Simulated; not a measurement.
Gas-phase electronic energies from the program, PBE0-D4/def2-TZVP geometries. CCSD(T)/CBS is the MP2 limit (def2-TZVPP, def2-QZVPP) plus CCSD(T) − MP2 in def2-TZVPP, frozen cores. This one scheme is used for every species. Functionals use def2-TZVPP. One conformer a species, not always the lowest.

Consider the substitution at a C–C bond: `C=C(C)CS` + `C=N` → `C=NC(=C)C` + CH₃SH.

```
             level  ΔE (kJ/mol)  difference from CCSD(T)/CBS
           ωB97X-V          0.7                         -4.7
            B2PLYP         -2.0                         -7.4
              PBE0         -3.7                         -9.1
SCS-MP2/def2-TZVPP          4.3                         -1.1
CCSD(T)/def2-TZVPP          5.5                          0.1
     HF/def2-QZVPP         -1.7                         -7.1
    MP2/def2-QZVPP          4.5                         -0.9
SCS-MP2/def2-QZVPP          4.2                         -1.2
     MP2/CBS(def2)          4.6                         -0.8
    CCSD/CBS(def2)          5.6                          0.2
       CCSD(T)/CBS          5.4                            0
```

Largest T1 diagnostic among the species: 0.012.

In def2-TZVPP, CCSD(T) changes the Hartree–Fock value by +6.8 kJ/mol (the triples alone add −0.2 kJ/mol) and MP2 changes it by +5.9 kJ/mol. From PBE to PBE0 (25 % exact exchange), in def2-TZVPP and without D4, ΔE moves by +3.0 kJ/mol.

CCSD(T)/CBS has its own doubt, a few kJ/mol and more with outer-core shells, so smaller differences from it don't rank the levels.

Wall-clock times of runs on species here (5 to 13 atoms): PBE0-D4/def2-TZVPP single point (4 runs), 0.35 to 2.8 s each; PBE0-D4/def2-TZVP vibrational analysis (2 runs), 7.5 to 11 s each; CCSD(T)/def2-QZVPP single point (2 runs), 14 to 21 s each; CCSD(T)/def2-TZVPP single point (4 runs), 1.4 s to 3 min each. They ran on 2 to 4 threads of Arm Neoverse V2 or Intel Xeon 6975P-C (where recorded). Some hosts were shared, and the program was a development build.
